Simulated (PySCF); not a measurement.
Species: oxalyl fluoride, C2F2O2.
Cartesian coordinates in Å at the PBE0-D3(BJ)/def2-SVP level; atoms count from 1:
```xyz
6
C2F2O2 angstrom
O      0.7528    1.2876    0.8935
C      0.6545    0.3069    0.2486
F      1.6774   -0.4246   -0.1430
C     -0.6539   -0.3061   -0.2556
O     -0.7513   -1.2871   -0.9001
F     -1.6770    0.4253    0.1354
```

Linear response at CAM-B3LYP/def2-SVPD (PySCF, frozen core in the response, non-relativistic).

Static isotropic polarisability: 31.08 au (4.60 Å³), principal values 21.4, 31.5, 40.3 au.

What is the polarisability at 1064 nm and at the sodium D line?

31.26 au at 1064 nm (+0.6 %), 31.68 au at 589.3 nm (+1.9 %). The rise at 589.3 nm is 3.34 times that at 1064 nm; a pure ω² law gives 3.26. The lowest singlet lies at 278 nm, shorter than both wavelengths.

What is the isotropic C6 coefficient between two such molecules, C6 = (3/π)∫α(iω)² dω?

518.2 au (Eh·bohr⁶) by a ten-point quadrature over imaginary frequencies, which is 310 eV·Å⁶ or 29.9 J·nm⁶/mol.

Which effective excitation energy ω̄ makes London's formula C6 = (3/4)α²ω̄ exact here?

ω̄ = 4·C6/(3α²) = 0.715 Eh = 19.5 eV. A one-pole form α(ω) = α/(1 − ω²/ω̄²) fitted to the 1064 nm value gives 15.3 eV.

What n − 1 at the D line would an ideal gas of it have at 273.15 K and 1 atm (2.6868 × 10¹⁹ cm⁻³), by n − 1 = 2π·N·α′?

7.92 × 10⁻⁴, a formal value whether or not that pressure can be reached.

The lowest 6 singlets have (eV, f): 4.46, 0.000; 5.89, 0.000; 7.50, 0.000; 8.13, 0.228; 8.27, 0.000; 8.77, 0.000. What share of the static polarisability do they carry in the sum over states α = Σ f/ω²?

2.57 au, 8.3 % of α; the largest term, 2.55 au, is that of the state at 8.13 eV. Their oscillator strengths add up to 0.23. Higher states carry the rest.

What three-body coefficient follows from the one-pole estimate C9 = (3/4)·α·C6?

12100 au. This is an estimate from the two numbers above, not a computed integral.

What does −C6/R⁶ come to at R = 10 Å between centres?

-30 J/mol. This is the leading, orientation-averaged term; C8 and higher terms are left out.

What molar refraction at the D line follows from R = (4π/3)·N_A·α′, with α′ the polarisability volume?

α′ = 4.69 Å³ gives R = 11.84 cm³/mol, for isolated, non-vibrating species.

How many electrons N does the Slater–Kirkwood formula C6 = (3/4)·√N·α^(3/2) need to give this C6?

N = (4·C6/3)²/α³ = 15.9; the species has 46 electrons in all.

On an Arm Neoverse V2 with one thread, no GPU, shared host, this took 13 s (with the writing of density and orbital grids). This is the whole response run at CAM-B3LYP/def2-SVPD, SCF included.

One conformer stands for the species.
